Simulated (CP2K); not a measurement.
# C5H12O (1-pentanol): GFN2-xTB

Aim: the energy difference between two shapes of C5H12O (1-pentanol) at GFN2-xTB, from 2 runs. 

The results are computed with CP2K 2026.2.

3 further runs of the same task are left out: 1 that didn't finish, 2 set aside as unsound or not needed.

## Step 1: Starting point

C5H12O: 18 atoms, total charge 0, spin state singlet. SMILES: `CCCCCO`. Geometry: relaxed at GFN2-xTB. This is one conformer, not always the lowest.

Some bond lengths: C1–C2 1.524 Å, C2–C3 1.528 Å, C3–C4 1.528 Å, C4–C5 1.530 Å, C5–O6 1.408 Å, C1–H7 1.088 Å, C1–H8 1.088 Å, C1–H9 1.087 Å, C2–H10 1.092 Å, C2–H11 1.093 Å, C3–H12 1.092 Å, C3–H13 1.092 Å, C4–H14 1.095 Å, C4–H15 1.090 Å, C5–H16 1.101 Å, C5–H17 1.093 Å. Some angles: C1–C2–C3 113.1°, C2–C3–C4 113.4°, C3–C4–C5 111.5°, C4–C5–O6 113.1°, C1–C2–H10 108.8°, C1–C2–H11 109.4°, C3–C2–H10 108.5°, C3–C2–H11 109.4°, C2–C1–H7 110.3°, C2–C1–H8 110.4°.

## Step 2: Energy and forces at GFN2-xTB

The input, run.inp:

```
&GLOBAL
  PROJECT run
  RUN_TYPE ENERGY_FORCE
  PRINT_LEVEL MEDIUM
&END GLOBAL
&FORCE_EVAL
  METHOD QS
  &DFT
    &QS
      METHOD XTB
      EPS_DEFAULT 1.0E-10
      &XTB
        GFN_TYPE TBLITE
        &TBLITE
          METHOD GFN2
        &END TBLITE
        CHECK_ATOMIC_CHARGES F
      &END XTB
    &END QS
    &POISSON
      PERIODIC NONE
      POISSON_SOLVER ANALYTIC
    &END POISSON
    &SCF
      SCF_GUESS ATOMIC
      EPS_SCF 1.0E-07
      MAX_SCF 150
      ADDED_MOS 2
      &DIAGONALIZATION
        ALGORITHM STANDARD
      &END DIAGONALIZATION
      &MIXING
        METHOD DIRECT_P_MIXING
        ALPHA 0.4
      &END MIXING
      &SMEAR ON
        METHOD FERMI_DIRAC
        ELECTRONIC_TEMPERATURE [K] 300
      &END SMEAR
    &END SCF
    &PRINT
      &MOMENTS
        PERIODIC F
        REFERENCE COM
        MAX_MOMENT 1
      &END MOMENTS
      &MO ON
        ENERGIES T
        OCCUPATION_NUMBERS T
        NDIGITS 6
        &EACH
          QS_SCF 0
        &END EACH
        ADD_LAST NUMERIC
      &END MO
      &HIRSHFELD OFF
      &END HIRSHFELD
    &END PRINT
  &END DFT
  &SUBSYS
    &CELL
      ABC 19.4 20.4 21.5
      PERIODIC NONE
    &END CELL
    &COORD
      C      0.242100    -1.655340     1.735200
      C      0.607180    -0.188400     1.538220
      C     -0.237290     0.500200     0.466800
      C      0.026450    -0.025390    -0.943140
      C     -0.707560     0.805620    -1.997060
      O     -0.301480     2.153260    -2.020040
      H      0.815960    -2.080900     2.555410
      H     -0.815570    -1.755070     1.969500
      H      0.452540    -2.234480     0.839780
      H      0.465130     0.339830     2.483860
      H      1.664640    -0.110390     1.273540
      H     -0.024940     1.571700     0.479370
      H     -1.295900     0.372780     0.703140
      H      1.101230     0.005600    -1.148760
      H     -0.303560    -1.060660    -1.033360
      H     -0.565950     0.349110    -2.988920
      H     -1.777930     0.830070    -1.779610
      H      0.654970     2.182470    -2.133950
    &END COORD
    &TOPOLOGY
      &CENTER_COORDINATES
      &END CENTER_COORDINATES
    &END TOPOLOGY
  &END SUBSYS
  &PRINT
    &FORCES ON
    &END FORCES
  &END PRINT
&END FORCE_EVAL
```

Started as:

```sh
OMP_NUM_THREADS=1 cp2k.psmp run.inp > run.out
```

Standard output:

```text
CP2K| version string:                                       CP2K version 2026.2
[...]
 GLOBAL| Method name                                                        CP2K
[...]
 GLOBAL| Run type                                                   ENERGY_FORCE
[...]
                             - Atoms:                                         18
[...]
                             - Spherical basis functions:                     36
[...]
 Number of electrons:                                                         38
[...]
  *** SCF run converged in    14 steps ***
[...]
  Fermi energy:                                                 0.02766161190637
[...]
 TB_DIPOLE| Moment [Debye]          0.85255616      -1.05667397       0.18861507
 TB_DIPOLE| Derivative [a.u.]       0.00000000       0.00000000       0.00000000
[...]
 ENERGY| Total FORCE_EVAL ( QS ) energy [hartree]            -20.886623150938028
 FORCES| Atomic forces [hartree/bohr]
 FORCES|   Atom     x               y               z               |f|
 FORCES|      1  1.61192377E-05 -6.06609666E-06 -3.03038918E-05   3.48561790E-05
 FORCES|      2  2.59182593E-05  4.17355315E-05  4.88775991E-05   6.93010133E-05
 FORCES|      3  6.71021445E-05 -1.02192373E-04  2.70159538E-05   1.25203198E-04
 FORCES|      4 -1.13048791E-04  9.14872673E-05 -5.74263716E-06   1.45543557E-04
 FORCES|      5  3.26659574E-05 -1.84649680E-04 -3.42665560E-05   1.90622050E-04
 FORCES|      6 -2.46933933E-04  1.28946056E-04  1.68224223E-04   3.25427169E-04
 FORCES|      7  8.04704591E-06  2.93200531E-05  1.50655533E-05   3.39321582E-05
 FORCES|      8  1.55377813E-05  4.83882750E-06 -5.56063074E-06   1.71976020E-05
 FORCES|      9  1.87056718E-05 -1.62865979E-05 -2.24207070E-06   2.49034598E-05
 FORCES|     10  1.10456461E-05  1.46627326E-05  1.48087020E-05   2.35860061E-05
 FORCES|     11 -5.93487045E-05  1.97714017E-06 -9.35971789E-06   6.01147413E-05
 FORCES|     12 -4.09746657E-05  8.66657821E-06 -3.91972495E-05   5.73625067E-05
 FORCES|     13  3.22012635E-06 -5.07431348E-05 -1.84055258E-05   5.40740078E-05
[...]
```

Run time: 0.48 s. Hardware: 1 thread of Arm Neoverse N1, shared host; peak memory 0.14 GiB.

## Step 3: The distorted shape

The input, gas.inp:

```
&GLOBAL
  PROJECT gas
  RUN_TYPE ENERGY_FORCE
  PRINT_LEVEL MEDIUM
&END GLOBAL

&FORCE_EVAL
  METHOD QUICKSTEP
  &DFT
    # Quickstep
    &QS
      METHOD XTB
      EPS_DEFAULT 1.0E-10
      &XTB
        GFN_TYPE TBLITE
        &TBLITE
          METHOD GFN2
        &END TBLITE
        CHECK_ATOMIC_CHARGES F
      &END XTB
    &END QS
    # isolated system
    &POISSON
      PERIODIC NONE
      POISSON_SOLVER ANALYTIC
    &END POISSON
    # self-consistent field
    &SCF
      SCF_GUESS ATOMIC
      EPS_SCF 1.0E-07
      MAX_SCF 150
      ADDED_MOS 2
      &DIAGONALIZATION
        ALGORITHM STANDARD
      &END DIAGONALIZATION
      &MIXING
        METHOD DIRECT_P_MIXING
        ALPHA 0.4
      &END MIXING
      &SMEAR ON
        METHOD FERMI_DIRAC
        ELECTRONIC_TEMPERATURE [K] 300
      &END SMEAR
    &END SCF
    &PRINT
      &MOMENTS
        PERIODIC F
        REFERENCE COM
        MAX_MOMENT 1
      &END MOMENTS
      &MO ON
        ENERGIES T
        OCCUPATION_NUMBERS T
        NDIGITS 6
        &EACH
          QS_SCF 0
        &END EACH
        ADD_LAST NUMERIC
      &END MO
      &HIRSHFELD OFF
      &END HIRSHFELD
    &END PRINT
  &END DFT
  # structure
  &SUBSYS
    &CELL
      ABC 19.5 20.4 21.6
      PERIODIC NONE
    &END CELL
    &COORD
      C      0.206829    -1.681440     1.796657
      C      0.643780    -0.113856     1.527271
      C     -0.231866     0.541514     0.574348
      C      0.042004    -0.031154    -0.885499
      C     -0.764551     0.763482    -2.007019
      O     -0.294479     2.127385    -2.127568
      H      0.764742    -2.090167     2.591996
      H     -0.856548    -1.763079     1.989704
      H      0.525480    -2.258259     0.833239
      H      0.486303     0.295789     2.462775
      H      1.708610    -0.201431     1.307262
      H     -0.021165     1.513775     0.490476
      H     -1.296177     0.467038     0.720902
      H      1.083838    -0.106442    -1.099641
      H     -0.317884    -0.962722    -1.062903
      H     -0.490135     0.403045    -2.979243
      H     -1.777242     0.711176    -1.768781
      H      0.635405     2.137022    -2.149801
    &END COORD
    &TOPOLOGY
      &CENTER_COORDINATES
      &END CENTER_COORDINATES
    &END TOPOLOGY
  &END SUBSYS
  &PRINT
    &FORCES ON
    &END FORCES
  &END PRINT
&END FORCE_EVAL
```

Started as:

```sh
OMP_NUM_THREADS=1 cp2k.psmp gas.inp > gas.out
```

Standard output:

```text
CP2K| version string:                                       CP2K version 2026.2
[...]
 GLOBAL| Method name                                                        CP2K
[...]
 GLOBAL| Run type                                                   ENERGY_FORCE
[...]
                             - Atoms:                                         18
[...]
                             - Spherical basis functions:                     36
[...]
 Number of electrons:                                                         38
[...]
  *** SCF run converged in    14 steps ***
[...]
  Fermi energy:                                                -0.03797845859492
[...]
 TB_DIPOLE| Moment [Debye]          0.74572571      -1.04225908       0.53743041
 TB_DIPOLE| Derivative [a.u.]       0.00000000       0.00000000       0.00000000
[...]
 ENERGY| Total FORCE_EVAL ( QS ) energy [hartree]            -20.838133117549898
 FORCES| Atomic forces [hartree/bohr]
 FORCES|   Atom     x               y               z               |f|
 FORCES|      1  1.73168395E-02  2.59477262E-02 -6.01355600E-02   6.77454279E-02
 FORCES|      2 -1.60277082E-03 -8.92367525E-02  2.31138497E-02   9.21955363E-02
 FORCES|      3 -1.17165392E-02 -5.84268851E-02 -7.12481711E-02   9.28831528E-02
 FORCES|      4 -2.10492469E-02  5.66197941E-02 -1.81883783E-03   6.04332694E-02
 FORCES|      5  7.49249251E-02  1.76636661E-02  1.51957826E-02   7.84643952E-02
 FORCES|      6 -4.86436369E-02  1.76983139E-03  1.40184090E-02   5.06542348E-02
 FORCES|      7  1.00816959E-02 -4.75407177E-03  1.65914189E-02   1.99879206E-02
 FORCES|      8  2.15850548E-03 -3.53306236E-05 -3.92801608E-03   4.48215400E-03
 FORCES|      9 -1.76830968E-02  1.52871925E-02  3.23797701E-02   3.99354439E-02
 FORCES|     10  1.88879473E-03  2.32627442E-02  3.91879715E-02   4.56116205E-02
 FORCES|     11 -4.09509046E-03  1.06923375E-02 -6.11647406E-03   1.29810286E-02
 FORCES|     12  1.77942886E-02  7.74683724E-02 -2.11309314E-03   7.95138389E-02
 FORCES|     13 -6.50690247E-03 -8.37958528E-03  1.10452098E-02   1.53151523E-02
[...]
```

It took 0.48 s on 1 thread of Arm Neoverse N1, shared host; peak memory 0.14 GiB.

## Step 4: Results

Level: GFN2-xTB.

| quantity | value |
| --- | --- |
| first shape: total energy | -20.88662 Eh |
| first shape: dipole moment (from atomic charges alone) | 1.37 D |
| first shape: HOMO energy | -11.05 eV |
| first shape: LUMO energy | 1.63 eV |
| first shape: HOMO–LUMO gap | 12.68 eV |
| first shape: largest force on an atom | 0.018 eV/Å |
| distorted shape: total energy | -20.83813 Eh |
| distorted shape: dipole moment (from atomic charges alone) | 1.39 D |
| distorted shape: HOMO energy | -10.91 eV |
| distorted shape: LUMO energy | -0.16 eV |
| distorted shape: HOMO–LUMO gap | 10.76 eV |
| distorted shape: largest force on an atom | 4.776 eV/Å |
| energy change with the atoms displaced | 1.319 eV |

What this shows: With the atoms displaced the energy rises by 1.32 eV (30 kcal/mol). The dipole (first shape) comes from point charges on the atoms alone, without atomic dipoles, so it is partial. The dipole (distorted shape) comes from point charges on the atoms alone, without atomic dipoles, so it is partial.
